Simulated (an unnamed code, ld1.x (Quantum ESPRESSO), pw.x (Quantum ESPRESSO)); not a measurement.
From atom to crystal: ultrasoft potential for radium (Ra)

```json
{
  "Element": "radium",
  "Generator": "ld1.x (Quantum ESPRESSO) 7.5",
  "Type": "ultrasoft",
  "Functional": "PBE",
  "Relativity": "scalar-relativistic",
  "Frozen core": "[Xe] 4f14 5d10",
  "Valence charge": "10",
  "Reference configuration": "6s2 6p6 6d0 7s2 7p0",
  "Partial waves": "6s (bound): rcut 2.75, rcutus 3.10 bohr; 7s (bound): rcut 2.75, rcutus 3.10 bohr; 6p (bound): rcut 2.70, rcutus 3.10 bohr; 7p (bound, empty): rcut 2.70, rcutus 3.10 bohr; 6d (bound, empty): rcut 4.05, rcutus 4.30 bohr; 6d channel at 0.65 Ry: rcut 4.05, rcutus 4.30 bohr",
  "Local potential": "all-electron potential smoothed inside 4.05 bohr (lloc = -1)",
  "Core correction": "none",
  "Augmentation charge": "PSQ, inside the norm-conserving radii"
}
```

Atomic tests: cutoffs needed: 10 Ry and 15 Ry (the cutoffs (Ry, on a coarse ladder) from which the occupation-weighted sum of valence levels, in a spherical-Bessel basis at the reference potential, stays within 10 and 1 mRy of its value at 400 Ry); ghost test: no extra level below or beside the all-electron valence levels (s, p, d, f tested) (spherical-Bessel basis up to 400 Ry, 20 bohr box); configuration tests: test run stopped at test 1 of 7 (negative rho).

Crystal test: fcc Ra in pw.x 7.5, no spin, 9³ k-points, Fermi–Dirac smearing 0.01 Ry, cutoffs 40/320 Ry. The reference is all-electron LAPW (unnamed code) with the same functional, mesh and smearing; V0 and B0 come from Birch–Murnaghan fits to the pressures at five volumes. Errors are pseudo minus all-electron; Δ is the rms difference of the E(V) curves that follow from these fits, minima aligned, over ±6 % about the mean V0. Mesh and smearing are coarse, so the numbers serve the comparison and aren't converged zero-temperature values; the lattice is a test structure that the element need not adopt.

| V (Å³/atom) | P all-electron (GPa) | P pseudo (GPa) |
| --- | --- | --- |
| 64.820 | 0.85 | 1.35 |
| 66.526 | 0.60 | 1.03 |
| 68.232 | 0.38 | 0.75 |
| 69.938 | 0.19 | 0.51 |
| 71.644 | 0.01 | 0.28 |

The all-electron pressure does not pass through zero within these volumes, so pressures are compared.

Pseudopotential: mean pressure error (GPa): +0.38. This is a poor potential for the solid. Atomic configuration tests: test run stopped at test 1 of 7 (negative rho).

Problem. At the middle volume, how do free energy and pressure move when the wave cutoff is lowered (ecutrho held at 320 Ry)?

Solution.

```json
{"cutoff (Ry)": "18", "shift of F (meV/atom)": "+3.0", "shift of P (GPa)": "-0.01"}
{"cutoff (Ry)": "24", "shift of F (meV/atom)": "+0.8", "shift of P (GPa)": "-0.01"}
{"cutoff (Ry)": "32", "shift of F (meV/atom)": "+0.2", "shift of P (GPa)": "-0.00"}
```

Input at the middle volume:

```
&control
  calculation='scf', prefix='x', pseudo_dir='./', outdir='./tmp', tstress=.true., disk_io='low'
/
&system
  ibrav=0, nat=1, ntyp=1, ecutwfc=40, ecutrho=320, nbnd=12,
  occupations='smearing', smearing='fd', degauss=0.01
/
&electrons
  conv_thr=1e-09, mixing_beta=0.4, electron_maxstep=70
/
ATOMIC_SPECIES
Ra 1.0 Ra.UPF
CELL_PARAMETERS angstrom
  0.00000000 3.24329188 3.24329188
  3.24329188 0.00000000 3.24329188
  3.24329188 3.24329188 0.00000000
ATOMIC_POSITIONS crystal
Ra 0.0000 0.0000 0.0000
K_POINTS automatic
9 9 9 0 0 0
```

```bash
pw.x < Ra.scf.in > Ra.scf.out
```

Lines of the output:

```
Message from routine setup:
     using ibrav=0 with symmetry is DISCOURAGED, use correct ibrav instead
     lattice parameter (alat)  =       8.6676  a.u.
     unit-cell volume          =     460.4524 (a.u.)^3
     number of electrons       =        10.00
     number of Kohn-Sham states=           12
     kinetic-energy cutoff     =      40.0000  Ry
     charge density cutoff     =     320.0000  Ry
     scf convergence threshold =      1.0E-09
     Exchange-correlation= PBE
     number of k points=    35  Fermi-Dirac smearing, width (Ry)=  0.0100
     iteration #  1     ecut=    40.00 Ry     beta= 0.40
     total energy              =     -48.95054509 Ry
     estimated scf accuracy    <       0.00310472 Ry
     iteration #  2     ecut=    40.00 Ry     beta= 0.40
     total energy              =     -48.95053741 Ry
     estimated scf accuracy    <       0.00092876 Ry
     iteration #  3     ecut=    40.00 Ry     beta= 0.40
     total energy              =     -48.95061017 Ry
     estimated scf accuracy    <       0.00002677 Ry
     iteration #  4     ecut=    40.00 Ry     beta= 0.40
     total energy              =     -48.95063645 Ry
     estimated scf accuracy    <       0.00000130 Ry
     iteration #  5     ecut=    40.00 Ry     beta= 0.40
     total energy              =     -48.95063732 Ry
     estimated scf accuracy    <       0.00000025 Ry
     iteration #  6     ecut=    40.00 Ry     beta= 0.40
     total energy              =     -48.95063734 Ry
     estimated scf accuracy    <       0.00000002 Ry
     iteration #  7     ecut=    40.00 Ry     beta= 0.40
     total energy              =     -48.95063735 Ry
     estimated scf accuracy    <       0.00000002 Ry
     iteration #  8     ecut=    40.00 Ry     beta= 0.40
     total energy              =     -48.95063735 Ry
     estimated scf accuracy    <          4.0E-09 Ry
     iteration #  9     ecut=    40.00 Ry     beta= 0.40
     the Fermi energy is     6.1537 ev
!    total energy              =     -48.95063735 Ry
     estimated scf accuracy    <          2.9E-10 Ry
     smearing contrib. (-TS)   =      -0.00575503 Ry
     The total energy is F=E-TS. E is the sum of the following terms:
     one-electron contribution =     -12.53375713 Ry
     hartree contribution      =       7.87072198 Ry
     xc contribution           =      -6.87842165 Ry
     ewald contribution        =     -37.40342551 Ry
     convergence has been achieved in   9 iterations
          total   stress  (Ry/bohr**3)                   (kbar)     P=        7.54
```

The run at the middle volume (35 k-points, 9 iterations) took about 19 s on one core of a shared host (Neoverse-V1, 64 threads, 495 GiB, load 55).
